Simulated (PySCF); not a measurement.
# C5H7F: core binding energies at several levels of theory, part 2 of 4

PySCF 2.14.0. Atoms count from 0.

## Step 5: Core holes by ΔSCF: PBE0, X2C

Job settings and geometry (Å):

```
{"job": {"kind": "xps", "xc": "PBE0"}, "charge": 0, "multiplicity": 1}
C     -1.773583     1.113042    -0.525361
C     -0.861839     0.632618     0.319466
C     -0.363166    -0.776215     0.333564
C      1.106815    -0.915572     0.096458
C      1.961001     0.002325    -0.345108
F      1.534922    -2.153343     0.378896
H     -2.225086     0.482046    -1.297810
H     -2.105205     2.153586    -0.475192
H     -0.428477     1.298446     1.075959
H     -0.570966    -1.240562     1.315214
H     -0.901378    -1.391048    -0.408785
H      3.015906    -0.241369    -0.476624
H      1.605825     1.003036    -0.589334
```

Method: delta-SCF UKS PBE0, pcX-2 on the ionised atom, pcseg-1 elsewhere, spin-free X2C.

The program printed:

```text
ground state, core basis on atom 0 (C), 150 functions
  cycle   1  E = -294.26576970  |g| = 4.93e-01
  cycle   2  E = -294.23046075  |g| = 6.47e-01
  cycle   3  E = -294.31678610  |g| = 9.44e-02
  cycle   4  E = -294.31898110  |g| = 3.28e-02
  cycle   5  E = -294.31922330  |g| = 1.10e-02
  cycle   6  E = -294.31924847  |g| = 2.75e-03
  cycle   7  E = -294.31924957  |g| = 5.93e-04
  cycle   8  E = -294.31924959  |g| = 1.78e-04
  E(ground) = -294.31899618 Eh
hole in C 1s of atom 0
  cycle   1  E = -283.09250742  |g| = 1.51e+00
  cycle   2  E = -281.60994126  |g| = 1.95e+00
  cycle   3  E = -283.42566442  |g| = 6.40e-01
  cycle   4  E = -283.62908436  |g| = 2.43e-01
  cycle   5  E = -283.65140947  |g| = 1.24e-01
  cycle   6  E = -283.65835116  |g| = 2.72e-02
  cycle   7  E = -283.65869503  |g| = 1.18e-02
  cycle   8  E = -283.65876978  |g| = 5.24e-03
  cycle   9  E = -283.65879603  |g| = 2.08e-03
  cycle  10  E = -283.65880567  |g| = 1.71e-03
  cycle  11  E = -283.65881047  |g| = 6.89e-04
  cycle  12  E = -283.65881053  |g| = 1.94e-04
  E(ion) = -283.65856396 Eh   <S^2> = 0.7784   hole on atom = 1.000   binding energy = 290.085 eV
ground state, core basis on atom 1 (C), 150 functions
  cycle   1  E = -294.31988661  |g| = 5.95e-02
  cycle   2  E = -294.31974940  |g| = 2.91e-02
  cycle   3  E = -294.31970649  |g| = 3.17e-02
  cycle   4  E = -294.31996340  |g| = 1.57e-03
  cycle   5  E = -294.31996325  |g| = 3.04e-04
  E(ground) = -294.31994769 Eh
hole in C 1s of atom 1
  cycle   1  E = -283.08075902  |g| = 1.52e+00
  cycle   2  E = -281.95376649  |g| = 1.97e+00
  cycle   3  E = -283.51862985  |g| = 4.72e-01
  cycle   4  E = -283.61124100  |g| = 2.60e-01
  cycle   5  E = -283.64001283  |g| = 8.78e-02
  cycle   6  E = -283.64369178  |g| = 2.46e-02
  cycle   7  E = -283.64406845  |g| = 9.84e-03
  cycle   8  E = -283.64417551  |g| = 5.57e-03
  cycle   9  E = -283.64425778  |g| = 3.23e-03
  cycle  10  E = -283.64430806  |g| = 2.02e-03
  cycle  11  E = -283.64431339  |g| = 8.29e-04
  cycle  12  E = -283.64431407  |g| = 2.90e-04
  E(ion) = -283.64427883 Eh   <S^2> = 0.7905   hole on atom = 1.000   binding energy = 290.500 eV
ground state, core basis on atom 2 (C), 150 functions
  cycle   1  E = -294.31909312  |g| = 5.88e-02
  cycle   2  E = -294.31907709  |g| = 1.80e-02
  cycle   3  E = -294.31906895  |g| = 1.88e-02
  cycle   4  E = -294.31915063  |g| = 2.96e-03
  cycle   5  E = -294.31915298  |g| = 2.79e-04
  E(ground) = -294.31901707 Eh
hole in C 1s of atom 2
  cycle   1  E = -283.07475878  |g| = 1.52e+00
  cycle   2  E = -282.57232828  |g| = 1.70e+00
  cycle   3  E = -283.56279166  |g| = 3.75e-01
  cycle   4  E = -283.59865429  |g| = 2.47e-01
  cycle   5  E = -283.62836237  |g| = 3.17e-02
  cycle   6  E = -283.62877063  |g| = 1.24e-02
  cycle   7  E = -283.62883136  |g| = 3.55e-03
  cycle   8  E = -283.62883775  |g| = 1.61e-03
  cycle   9  E = -283.62884140  |g| = 6.84e-04
  cycle  10  E = -283.62884185  |g| = 4.88e-04
  E(ion) = -283.62876651 Eh   <S^2> = 0.7626   hole on atom = 1.000   binding energy = 290.897 eV
ground state, core basis on atom 3 (C), 150 functions
  cycle   1  E = -294.32542719  |g| = 6.30e-02
  cycle   2  E = -294.32534225  |g| = 3.37e-02
  cycle   3  E = -294.32544990  |g| = 2.49e-02
  cycle   4  E = -294.32557652  |g| = 4.25e-03
  cycle   5  E = -294.32558098  |g| = 5.82e-04
  cycle   6  E = -294.32558054  |g| = 1.47e-04
  E(ground) = -294.32516821 Eh
hole in C 1s of atom 3
  cycle   1  E = -283.01629337  |g| = 1.52e+00
  cycle   2  E = -281.38062896  |g| = 2.26e+00
  cycle   3  E = -283.40291500  |g| = 6.06e-01
  cycle   4  E = -283.53840970  |g| = 3.14e-01
  cycle   5  E = -283.57415439  |g| = 8.84e-02
  cycle   6  E = -283.57707434  |g| = 2.45e-02
  cycle   7  E = -283.57743430  |g| = 8.05e-03
  cycle   8  E = -283.57752478  |g| = 6.32e-03
  cycle   9  E = -283.57757789  |g| = 3.36e-03
  cycle  10  E = -283.57762289  |g| = 1.75e-03
  cycle  11  E = -283.57763211  |g| = 8.88e-04
  cycle  12  E = -283.57763523  |g| = 2.88e-04
  E(ion) = -283.57730023 Eh   <S^2> = 0.8010   hole on atom = 1.000   binding energy = 292.464 eV
ground state, core basis on atom 4 (C), 150 functions
  cycle   1  E = -294.31973080  |g| = 6.17e-02
  cycle   2  E = -294.31952422  |g| = 3.75e-02
  cycle   3  E = -294.31962918  |g| = 3.06e-02
  cycle   4  E = -294.31985842  |g| = 2.95e-03
  cycle   5  E = -294.31986015  |g| = 3.36e-04
  E(ground) = -294.31970197 Eh
hole in C 1s of atom 4
  cycle   1  E = -283.10582886  |g| = 1.51e+00
  cycle   2  E = -282.66967129  |g| = 1.66e+00
  cycle   3  E = -283.62279610  |g| = 3.45e-01
  cycle   4  E = -283.65760298  |g| = 2.01e-01
  cycle   5  E = -283.67066327  |g| = 4.12e-02
  cycle   6  E = -283.67128648  |g| = 1.33e-02
  cycle   7  E = -283.67138958  |g| = 4.15e-03
  cycle   8  E = -283.67140686  |g| = 2.82e-03
  cycle   9  E = -283.67141701  |g| = 1.26e-03
  cycle  10  E = -283.67141936  |g| = 6.88e-04
  cycle  11  E = -283.67142005  |g| = 2.11e-04
  E(ion) = -283.67126233 Eh   <S^2> = 0.7714   hole on atom = 1.000   binding energy = 289.759 eV
ground state, core basis on atom 5 (F), 150 functions
  cycle   1  E = -294.36967795  |g| = 1.10e-01
  cycle   2  E = -294.36941837  |g| = 4.86e-02
  cycle   3  E = -294.36930646  |g| = 5.32e-02
  cycle   4  E = -294.36985924  |g| = 3.27e-03
  cycle   5  E = -294.36986177  |g| = 8.84e-04
  cycle   6  E = -294.36986284  |g| = 1.28e-04
  E(ground) = -294.36974558 Eh
hole in F 1s of atom 5
  cycle   1  E = -268.03323019  |g| = 2.60e+00
  cycle   2  E = -267.75642982  |g| = 2.20e+00
  cycle   3  E = -268.76610863  |g| = 5.94e-01
  cycle   4  E = -268.85573078  |g| = 4.09e-01
  cycle   5  E = -268.93741024  |g| = 6.52e-02
  cycle   6  E = -268.93928928  |g| = 2.68e-02
  cycle   7  E = -268.93964074  |g| = 7.49e-03
  cycle   8  E = -268.93966692  |g| = 2.09e-03
  cycle   9  E = -268.93966970  |g| = 3.51e-04
  E(ion) = -268.93950839 Eh   <S^2> = 0.7554   hole on atom = 1.000   binding energy = 691.992 eV
```

It took 36 s on 1 thread of Intel Xeon 6975P-C, shared host; peak memory 0.58 GiB.

The holes in one table. −ε is the ground-state orbital energy:

```csv
hole,stands for,environment,ΔSCF (eV),−ε (eV),⟨S²⟩
C1s on C0,C0,terminal =CH2 carbon,290.09,278.5,0.778
C1s on C1,C1,alkene CH,290.50,278.9,0.791
C1s on C2,C2,allylic sp3 CH2,290.90,279.0,0.763
C1s on C3,C3,fully substituted alkene carbon,292.46,280.8,0.801
C1s on C4,C4,terminal =CH2 carbon,289.76,278.2,0.771
F1s on F5,F5,vinylic fluorine,691.99,674.9,0.755
```

## Step 6: Core holes by ΔSCF: PBE, X2C

Same as in step 5 but for these lines:

```diff
@@ -1,2 +1,2 @@
-{"job": {"kind": "xps", "xc": "PBE0"}, "charge": 0, "multiplicity": 1}
+{"job": {"kind": "xps", "xc": "PBE"}, "charge": 0, "multiplicity": 1}
 C     -1.773583     1.113042    -0.525361
```

With the program's defaults for keys left out, this is: delta-SCF UKS PBE, pcX-2 on the ionised atom, pcseg-1 elsewhere, spin-free X2C.

The program printed:

```text
ground state, core basis on atom 0 (C), 150 functions
  cycle   1  E = -294.21400699  |g| = 5.99e-01
  cycle   2  E = -294.06324026  |g| = 9.75e-01
  cycle   3  E = -294.28493845  |g| = 2.37e-01
  cycle   4  E = -294.30071456  |g| = 4.76e-02
  cycle   5  E = -294.30107742  |g| = 2.65e-02
  cycle   6  E = -294.30122747  |g| = 5.83e-03
  cycle   7  E = -294.30123339  |g| = 3.48e-03
  cycle   8  E = -294.30123584  |g| = 8.33e-04
  cycle   9  E = -294.30123609  |g| = 1.96e-04
  E(ground) = -294.30089030 Eh
hole in C 1s of atom 0
  cycle   1  E = -283.08934376  |g| = 1.52e+00
  cycle   2  E = -280.99198158  |g| = 2.27e+00
  cycle   3  E = -283.32649787  |g| = 7.64e-01
  cycle   4  E = -283.56698237  |g| = 4.35e-01
  cycle   5  E = -283.63323303  |g| = 2.11e-01
  cycle   6  E = -283.65370135  |g| = 6.19e-02
  cycle   7  E = -283.65535641  |g| = 2.91e-02
  cycle   8  E = -283.65576964  |g| = 8.35e-03
  cycle   9  E = -283.65580549  |g| = 4.43e-03
  cycle  10  E = -283.65581314  |g| = 1.22e-03
  cycle  11  E = -283.65581398  |g| = 3.42e-04
  E(ion) = -283.65548346 Eh   <S^2> = 0.7690   hole on atom = 1.000   binding energy = 289.676 eV
ground state, core basis on atom 1 (C), 150 functions
  cycle   1  E = -294.30140894  |g| = 7.43e-02
  cycle   2  E = -294.30075966  |g| = 5.40e-02
  cycle   3  E = -294.30024950  |g| = 6.89e-02
  cycle   4  E = -294.30152017  |g| = 6.64e-03
  cycle   5  E = -294.30153083  |g| = 1.28e-03
  cycle   6  E = -294.30153086  |g| = 4.14e-04
  E(ground) = -294.30151194 Eh
hole in C 1s of atom 1
  cycle   1  E = -283.07715328  |g| = 1.53e+00
  cycle   2  E = -280.61282983  |g| = 2.44e+00
  cycle   3  E = -283.27368947  |g| = 7.96e-01
  cycle   4  E = -283.52899901  |g| = 4.95e-01
  cycle   5  E = -283.61640659  |g| = 2.10e-01
  cycle   6  E = -283.63585598  |g| = 9.13e-02
  cycle   7  E = -283.63972555  |g| = 3.49e-02
  cycle   8  E = -283.64042864  |g| = 9.26e-03
  cycle   9  E = -283.64046562  |g| = 4.67e-03
  cycle  10  E = -283.64047507  |g| = 1.84e-03
  cycle  11  E = -283.64047842  |g| = 7.53e-04
  cycle  12  E = -283.64047930  |g| = 4.56e-04
  E(ion) = -283.64043321 Eh   <S^2> = 0.7737   hole on atom = 1.000   binding energy = 290.103 eV
ground state, core basis on atom 2 (C), 150 functions
  cycle   1  E = -294.30055610  |g| = 7.30e-02
  cycle   2  E = -294.30040500  |g| = 3.03e-02
  cycle   3  E = -294.30011476  |g| = 4.48e-02
  cycle   4  E = -294.30059982  |g| = 1.03e-02
  cycle   5  E = -294.30062586  |g| = 1.32e-03
  cycle   6  E = -294.30062663  |g| = 3.17e-04
  E(ground) = -294.30043878 Eh
hole in C 1s of atom 2
  cycle   1  E = -283.06993794  |g| = 1.53e+00
  cycle   2  E = -281.75667481  |g| = 2.23e+00
  cycle   3  E = -283.43411470  |g| = 6.12e-01
  cycle   4  E = -283.47227993  |g| = 5.33e-01
  cycle   5  E = -283.62207284  |g| = 9.47e-02
  cycle   6  E = -283.62474338  |g| = 5.49e-02
  cycle   7  E = -283.62578703  |g| = 1.34e-02
  cycle   8  E = -283.62586650  |g| = 4.98e-03
  cycle   9  E = -283.62587655  |g| = 2.34e-03
  cycle  10  E = -283.62587988  |g| = 2.99e-04
  E(ion) = -283.62577177 Eh   <S^2> = 0.7602   hole on atom = 1.000   binding energy = 290.472 eV
ground state, core basis on atom 3 (C), 150 functions
  cycle   1  E = -294.30646855  |g| = 7.77e-02
  cycle   2  E = -294.30593706  |g| = 5.77e-02
  cycle   3  E = -294.30600962  |g| = 5.30e-02
  cycle   4  E = -294.30659835  |g| = 1.61e-02
  cycle   5  E = -294.30666494  |g| = 2.38e-03
  cycle   6  E = -294.30666702  |g| = 4.52e-04
  E(ground) = -294.30610076 Eh
hole in C 1s of atom 3
  cycle   1  E = -283.01599202  |g| = 1.53e+00
  cycle   2  E = -278.99631921  |g| = 2.99e+00
  cycle   3  E = -281.26128553  |g| = 2.39e+00
  cycle   4  E = -283.50154615  |g| = 4.19e-01
  cycle   5  E = -283.51440276  |g| = 3.96e-01
  cycle   6  E = -283.57272859  |g| = 8.03e-02
  cycle   7  E = -283.57491217  |g| = 5.25e-02
  cycle   8  E = -283.57626254  |g| = 1.27e-02
  cycle   9  E = -283.57635230  |g| = 2.15e-03
  cycle  10  E = -283.57635504  |g| = 1.74e-03
  cycle  11  E = -283.57635752  |g| = 1.22e-03
  cycle  12  E = -283.57635895  |g| = 5.24e-04
  cycle  13  E = -283.57635890  |g| = 1.51e-04
  E(ion) = -283.57589661 Eh   <S^2> = 0.7776   hole on atom = 1.000   binding energy = 291.984 eV
ground state, core basis on atom 4 (C), 150 functions
  cycle   1  E = -294.30136818  |g| = 7.68e-02
  cycle   2  E = -294.30046730  |g| = 6.64e-02
  cycle   3  E = -294.30053782  |g| = 6.19e-02
  cycle   4  E = -294.30151664  |g| = 1.42e-02
  cycle   5  E = -294.30155782  |g| = 1.09e-03
  cycle   6  E = -294.30155933  |g| = 8.29e-04
  cycle   7  E = -294.30155851  |g| = 9.68e-05
  E(ground) = -294.30134096 Eh
hole in C 1s of atom 4
  cycle   1  E = -283.10258963  |g| = 1.52e+00
  cycle   2  E = -281.65605952  |g| = 2.18e+00
  cycle   3  E = -283.51430475  |g| = 5.43e-01
  cycle   4  E = -283.58518570  |g| = 4.35e-01
  cycle   5  E = -283.65766224  |g| = 1.50e-01
  cycle   6  E = -283.66630785  |g| = 6.45e-02
  cycle   7  E = -283.66831607  |g| = 1.87e-02
  cycle   8  E = -283.66848641  |g| = 4.35e-03
  cycle   9  E = -283.66849276  |g| = 2.89e-03
  cycle  10  E = -283.66849708  |g| = 4.07e-04
  E(ion) = -283.66827739 Eh   <S^2> = 0.7652   hole on atom = 1.000   binding energy = 289.340 eV
ground state, core basis on atom 5 (F), 150 functions
  cycle   1  E = -294.35060563  |g| = 1.37e-01
  cycle   2  E = -294.34953164  |g| = 8.06e-02
  cycle   3  E = -294.34785700  |g| = 1.16e-01
  cycle   4  E = -294.35078130  |g| = 1.53e-02
  cycle   5  E = -294.35083549  |g| = 1.53e-03
  cycle   6  E = -294.35083511  |g| = 1.02e-03
  cycle   7  E = -294.35083651  |g| = 2.02e-04
  E(ground) = -294.35067311 Eh
hole in F 1s of atom 5
  cycle   1  E = -268.01973143  |g| = 2.62e+00
  cycle   2  E = -265.77279548  |g| = 2.90e+00
  cycle   3  E = -265.99717980  |g| = 1.83e+00
  cycle   4  E = -267.33462183  |g| = 1.28e+00
  cycle   5  E = -268.85876310  |g| = 3.38e-01
  cycle   6  E = -268.86409274  |g| = 3.46e-01
  cycle   7  E = -268.92441711  |g| = 9.09e-02
  cycle   8  E = -268.92752512  |g| = 6.16e-02
  cycle   9  E = -268.92930386  |g| = 3.31e-02
  cycle  10  E = -268.92984956  |g| = 8.91e-03
  cycle  11  E = -268.92989280  |g| = 1.09e-03
  cycle  12  E = -268.92989373  |g| = 2.02e-04
  E(ion) = -268.92967288 Eh   <S^2> = 0.7544   hole on atom = 1.000   binding energy = 691.741 eV
```

It took 20 s on 1 thread of Intel Xeon 6975P-C, shared host; peak memory 0.55 GiB.

The holes in one table. −ε is the ground-state orbital energy:

| hole | stands for | environment | ΔSCF (eV) | −ε (eV) | ⟨S²⟩ |
| --- | --- | --- | --- | --- | --- |
| C1s on C0 | C0 | terminal =CH2 carbon | 289.68 | 269.2 | 0.769 |
| C1s on C1 | C1 | alkene CH | 290.10 | 269.5 | 0.774 |
| C1s on C2 | C2 | allylic sp3 CH2 | 290.47 | 269.7 | 0.760 |
| C1s on C3 | C3 | fully substituted alkene carbon | 291.98 | 271.4 | 0.778 |
| C1s on C4 | C4 | terminal =CH2 carbon | 289.34 | 268.8 | 0.765 |
| F1s on F5 | F5 | vinylic fluorine | 691.74 | 660.9 | 0.754 |

## Step 7: Core holes by ΔSCF: HF, X2C

Same as in step 6 but for these lines:

```diff
@@ -1,2 +1,2 @@
-{"job": {"kind": "xps", "xc": "PBE"}, "charge": 0, "multiplicity": 1}
+{"job": {"kind": "xps", "xc": "HF"}, "charge": 0, "multiplicity": 1}
 C     -1.773583     1.113042    -0.525361
```

With the program's defaults for keys left out, this is: delta-SCF UKS HF, pcX-2 on the ionised atom, pcseg-1 elsewhere, spin-free X2C.

The program printed:

```text
ground state, core basis on atom 0 (C), 150 functions
  cycle   1  E = -292.80340865  |g| = 5.80e-01
  cycle   2  E = -292.88151458  |g| = 3.08e-01
  cycle   3  E = -292.90057665  |g| = 7.37e-02
  cycle   4  E = -292.90237875  |g| = 1.32e-02
  cycle   5  E = -292.90243930  |g| = 4.16e-03
  cycle   6  E = -292.90244784  |g| = 1.49e-03
  cycle   7  E = -292.90244927  |g| = 6.03e-04
  cycle   8  E = -292.90244947  |g| = 1.60e-04
  E(ground) = -292.90244947 Eh
hole in C 1s of atom 0
  cycle   1  E = -281.65970035  |g| = 1.49e+00
  cycle   2  E = -281.99165340  |g| = 8.42e-01
  cycle   3  E = -282.22272855  |g| = 1.20e-01
  cycle   4  E = -282.23017529  |g| = 3.76e-02
  cycle   5  E = -282.23140788  |g| = 2.16e-02
  cycle   6  E = -282.23265614  |g| = 1.41e-02
  cycle   7  E = -282.23331677  |g| = 1.08e-02
  cycle   8  E = -282.23389421  |g| = 7.83e-03
  cycle   9  E = -282.23436719  |g| = 2.99e-03
  cycle  10  E = -282.23442565  |g| = 1.13e-03
  cycle  11  E = -282.23442945  |g| = 5.57e-04
  cycle  12  E = -282.23443019  |g| = 3.18e-04
  E(ion) = -282.23443019 Eh   <S^2> = 0.8937   hole on atom = 1.000   binding energy = 290.292 eV
ground state, core basis on atom 1 (C), 150 functions
  cycle   1  E = -292.90431649  |g| = 2.69e-02
  cycle   2  E = -292.90439021  |g| = 5.84e-03
  cycle   3  E = -292.90439696  |g| = 3.35e-03
  cycle   4  E = -292.90439958  |g| = 3.43e-04
  E(ground) = -292.90439958 Eh
hole in C 1s of atom 1
  cycle   1  E = -281.65109362  |g| = 1.50e+00
  cycle   2  E = -281.95354217  |g| = 8.84e-01
  cycle   3  E = -282.21151774  |g| = 1.32e-01
  cycle   4  E = -282.22022667  |g| = 3.77e-02
  cycle   5  E = -282.22155919  |g| = 2.29e-02
  cycle   6  E = -282.22304895  |g| = 1.74e-02
  cycle   7  E = -282.22427571  |g| = 1.46e-02
  cycle   8  E = -282.22554725  |g| = 1.17e-02
  cycle   9  E = -282.22683590  |g| = 5.15e-03
  cycle  10  E = -282.22700821  |g| = 1.60e-03
  cycle  11  E = -282.22701537  |g| = 6.31e-04
  cycle  12  E = -282.22701668  |g| = 3.79e-04
  E(ion) = -282.22701668 Eh   <S^2> = 1.0028   hole on atom = 1.000   binding energy = 290.546 eV
ground state, core basis on atom 2 (C), 150 functions
  cycle   1  E = -292.90355167  |g| = 2.81e-02
  cycle   2  E = -292.90365399  |g| = 5.12e-03
  cycle   3  E = -292.90366109  |g| = 2.41e-03
  cycle   4  E = -292.90366260  |g| = 4.77e-04
  E(ground) = -292.90366260 Eh
hole in C 1s of atom 2
  cycle   1  E = -281.64490687  |g| = 1.50e+00
  cycle   2  E = -281.98860219  |g| = 7.79e-01
  cycle   3  E = -282.19127953  |g| = 1.23e-01
  cycle   4  E = -282.19784282  |g| = 3.50e-02
  cycle   5  E = -282.19857730  |g| = 1.63e-02
  cycle   6  E = -282.19903371  |g| = 9.38e-03
  cycle   7  E = -282.19925237  |g| = 4.39e-03
  cycle   8  E = -282.19931060  |g| = 2.96e-03
  cycle   9  E = -282.19933854  |g| = 2.69e-03
  cycle  10  E = -282.19936576  |g| = 2.64e-03
  cycle  11  E = -282.19940879  |g| = 2.60e-03
  cycle  12  E = -282.19953522  |g| = 2.51e-03
  cycle  13  E = -282.20004964  |g| = 1.98e-03
  cycle  14  E = -282.19999372  |g| = 1.40e-03
  cycle  15  E = -282.20006507  |g| = 8.93e-04
  cycle  16  E = -282.20004724  |g| = 1.12e-03
  cycle  17  E = -282.20006138  |g| = 8.29e-04
  cycle  18  E = -282.20006319  |g| = 8.09e-04
  cycle  19  E = -282.20006631  |g| = 7.09e-04
  cycle  20  E = -282.20007344  |g| = 3.40e-04
  E(ion) = -282.20007344 Eh   <S^2> = 0.9037   hole on atom = 1.000   binding energy = 291.259 eV
ground state, core basis on atom 3 (C), 150 functions
  cycle   1  E = -292.91075273  |g| = 3.58e-02
  cycle   2  E = -292.91094165  |g| = 8.48e-03
  cycle   3  E = -292.91095839  |g| = 4.11e-03
  cycle   4  E = -292.91096228  |g| = 7.30e-04
  cycle   5  E = -292.91096260  |g| = 3.12e-04
  E(ground) = -292.91096260 Eh
hole in C 1s of atom 3
  cycle   1  E = -281.57815643  |g| = 1.49e+00
  cycle   2  E = -281.84325775  |g| = 9.60e-01
  cycle   3  E = -282.13554111  |g| = 1.57e-01
  cycle   4  E = -282.14719737  |g| = 4.71e-02
  cycle   5  E = -282.14906499  |g| = 2.76e-02
  cycle   6  E = -282.15086781  |g| = 2.17e-02
  cycle   7  E = -282.15255101  |g| = 1.87e-02
  cycle   8  E = -282.15495110  |g| = 1.56e-02
  cycle   9  E = -282.15726938  |g| = 6.67e-03
  cycle  10  E = -282.15750190  |g| = 2.84e-03
  cycle  11  E = -282.15753286  |g| = 1.57e-03
  cycle  12  E = -282.15753905  |g| = 1.22e-03
  cycle  13  E = -282.15754411  |g| = 1.09e-03
  cycle  14  E = -282.15755062  |g| = 1.04e-03
  cycle  15  E = -282.15756433  |g| = 9.63e-04
  cycle  16  E = -282.15758063  |g| = 8.52e-04
  cycle  17  E = -282.15761090  |g| = 6.83e-04
  cycle  18  E = -282.15761903  |g| = 3.22e-04
  E(ion) = -282.15761903 Eh   <S^2> = 1.1138   hole on atom = 1.000   binding energy = 292.613 eV
ground state, core basis on atom 4 (C), 150 functions
  cycle   1  E = -292.90357002  |g| = 2.73e-02
  cycle   2  E = -292.90365426  |g| = 7.71e-03
  cycle   3  E = -292.90366715  |g| = 3.62e-03
  cycle   4  E = -292.90367030  |g| = 5.39e-04
  cycle   5  E = -292.90367048  |g| = 1.81e-04
  E(ground) = -292.90367048 Eh
hole in C 1s of atom 4
  cycle   1  E = -281.67348959  |g| = 1.49e+00
  cycle   2  E = -282.01688517  |g| = 8.20e-01
  cycle   3  E = -282.23515531  |g| = 1.18e-01
  cycle   4  E = -282.24188920  |g| = 3.59e-02
  cycle   5  E = -282.24293377  |g| = 2.00e-02
  cycle   6  E = -282.24390579  |g| = 1.18e-02
  cycle   7  E = -282.24428356  |g| = 8.17e-03
  cycle   8  E = -282.24456844  |g| = 5.43e-03
  cycle   9  E = -282.24473596  |g| = 2.05e-03
  cycle  10  E = -282.24475583  |g| = 9.16e-04
  cycle  11  E = -282.24475835  |g| = 4.05e-04
  E(ion) = -282.24475835 Eh   <S^2> = 0.8360   hole on atom = 1.000   binding energy = 290.044 eV
ground state, core basis on atom 5 (F), 150 functions
  cycle   1  E = -292.95723579  |g| = 4.18e-02
  cycle   2  E = -292.95737758  |g| = 9.46e-03
  cycle   3  E = -292.95739245  |g| = 4.91e-03
  cycle   4  E = -292.95739706  |g| = 5.37e-04
  cycle   5  E = -292.95739721  |g| = 1.53e-04
  E(ground) = -292.95739721 Eh
hole in F 1s of atom 5
  cycle   1  E = -266.62904836  |g| = 2.56e+00
  cycle   2  E = -267.29440478  |g| = 1.17e+00
  cycle   3  E = -267.52433231  |g| = 8.96e-02
  cycle   4  E = -267.52684531  |g| = 2.55e-02
  cycle   5  E = -267.52719548  |g| = 1.15e-02
  cycle   6  E = -267.52732064  |g| = 4.05e-03
  cycle   7  E = -267.52733686  |g| = 1.41e-03
  cycle   8  E = -267.52734095  |g| = 1.02e-03
  cycle   9  E = -267.52734476  |g| = 9.60e-04
  cycle  10  E = -267.52734878  |g| = 9.43e-04
  cycle  11  E = -267.52735475  |g| = 9.24e-04
  cycle  12  E = -267.52738906  |g| = 8.02e-04
  cycle  13  E = -267.52744782  |g| = 5.99e-04
  cycle  14  E = -267.52744641  |g| = 3.33e-04
  E(ion) = -267.52744641 Eh   <S^2> = 0.7796   hole on atom = 1.000   binding energy = 691.984 eV
```

It took 22 s on 1 thread of Intel Xeon 6975P-C, shared host; peak memory 0.57 GiB.

The holes in one table. −ε is the ground-state orbital energy:

```csv
hole,stands for,environment,ΔSCF (eV),−ε (eV),⟨S²⟩
C1s on C0,C0,terminal =CH2 carbon,290.29 (doubtful),305.9,0.894
C1s on C1,C1,alkene CH,290.55 (doubtful),306.2,1.003
C1s on C2,C2,allylic sp3 CH2,291.26 (doubtful),306.4,0.904
C1s on C3,C3,fully substituted alkene carbon,292.61 (doubtful),308.4,1.114
C1s on C4,C4,terminal =CH2 carbon,290.04,305.6,0.836
F1s on F5,F5,vinylic fluorine,691.98,716.4,0.780
```

Doubtful: the ion did not converge, its hole moved, or its ⟨S²⟩ is well above 0.75.

(Continued in part 3 of 4.)
